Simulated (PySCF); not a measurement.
Structure problem from calculated spectra and properties.

Formula: C4H3N.

| Item | Value |
| --- | --- |
| 1H NMR | chemical shifts (computed TMS as zero) by class: 7.17 (2 H), 1.82 (1 H) ppm [GIAO PBE0/pcSseg-1] |
| NMR, other nuclei | isotropic shieldings of nuclei other than C and H, by class: -17 (1 N) ppm [GIAO PBE0/pcSseg-1] |
| XPS | C1s 291.9 (×2), C1s 292.0, C1s 292.7, N1s 404.8 eV [ΔSCF SCAN, pcX-2 on the ionised atom, pcseg-1 elsewhere, spin-free X2C] |
| Couplings | largest of the computed one-bond spin–spin couplings (means over like bonds): 13C–1H +253.6 (×2), 13C–1H +189.6, 13C–13C +92.8, 13C–13C +78.3, 15N–13C -21.6, 13C–13C +10.8 (×2) Hz [B3LYP/pcJ-1] |
| Triplet | lowest triplet excitation (Tamm–Dancoff): 4.47 eV [TDA wB97X-D/def2-SVPD] |
| Polarisability | 46.4 au [wB97X-D/def2-SVPD] |
| 13C NMR | chemical shifts (computed TMS as zero) by class: 127.8 (1 C), 115.7 (2 C), 0.6 (1 C) ppm [GIAO PBE0/pcSseg-1] |
| UV, first state | lowest singlet excitation: 6.35 eV (195 nm, f = 0.012) [TDDFT wB97X-D/def2-SVPD] |
| Rotational structure | rotational constants A, B, C: 19.948, 3.618, 3.495 GHz [GFN2-xTB] |

The electronic properties come from PySCF, for the isolated species, density fitting. Levels stand in brackets. Geometry: GFN2-xTB; no solvent, vibrations or thermal averaging. NMR classes are plain means over equivalent atoms (diastereotopic ones count apart unless rotation or inversion swaps them), as if these changed places fast.

Problem. What is the compound? Reason from the data.

Solution. Numbering: `[N:1]#[C:2][CH:3]1[CH:4]=[CH:5]1`. Its formula, C4H3N, gives 4 degrees of unsaturation: 1 ring and 3 π bonds in the structure found. 4 carbons fall into 3 classes; from least to most shielded: nitrile carbon [C2] (127.8 ppm), alkene CH carbon [C4/C5] (115.7 ppm, 2 C), sp3 carbon next to a nitrile [C3] (0.6 ppm). Hydrogen classes from least to most shielded: 2 H on 2 alkene CH carbons, C4/C5 (7.17 ppm), 1 H on an sp3 carbon next to a nitrile, C3 (1.82 ppm). The other shieldings belong to: -17 ppm, nitrile nitrogen [N1]. The couplings run between: +253.6 Hz, alkene CH carbon [C4] and its hydrogen (with 1 like pair); +189.6 Hz, sp3 carbon next to a nitrile [C3] and its hydrogen; +92.8 Hz, nitrile carbon [C2] and sp3 carbon next to a nitrile [C3]; +78.3 Hz, alkene CH carbon [C4] and alkene CH carbon [C5]; -21.6 Hz, nitrile nitrogen [N1] and nitrile carbon [C2]; +10.8 Hz, sp3 carbon next to a nitrile [C3] and alkene CH carbon [C4] (with 1 like pair). The core levels belong to: C1s 291.9 eV, alkene CH carbon [C4/C5]; C1s 292.0 eV, nitrile carbon [C2]; C1s 292.7 eV, sp3 carbon next to a nitrile [C3]; N1s 404.8 eV, nitrile nitrogen [N1]. The optimised geometry has point group Cs and is an asymmetric top. Structure: `N#CC1C=C1`. Computed isomers that give other values at the same levels: `C=C=CC#N` (13C chemical shifts (computed TMS as zero) by class: 233.8 (1 C), 116.6 (1 C), 83.9 (1 C), 71.7 (1 C) ppm); `[C-]#[N+]C#CC` (rotational constant A: 159.258 GHz; this holds for the one conformer computed); `[C-]#[N+]CC#C` (smallest rotational constant: 2.825 GHz; this holds for the one conformer computed). The assignments are read from this structure; whether some other isomer fits the data as well wasn't checked.

Timing: 7 timed runs behind this (inputs of 8 atoms) took 6.6 to 14 s of wall time each (median 8.3 s), on one thread (processor not recorded). Among them: TDDFT wB97X-D/def2-SVPD, 6.6 s; PBE0/pcSseg-1 NMR shielding (2 runs), 6.9 to 9.2 s each; TDDFT B3LYP/def2-SVPD, 8.3 s; B3LYP/pcJ-1 indirect spin-spin coupling, 14 s. This isn't a like-for-like benchmark.
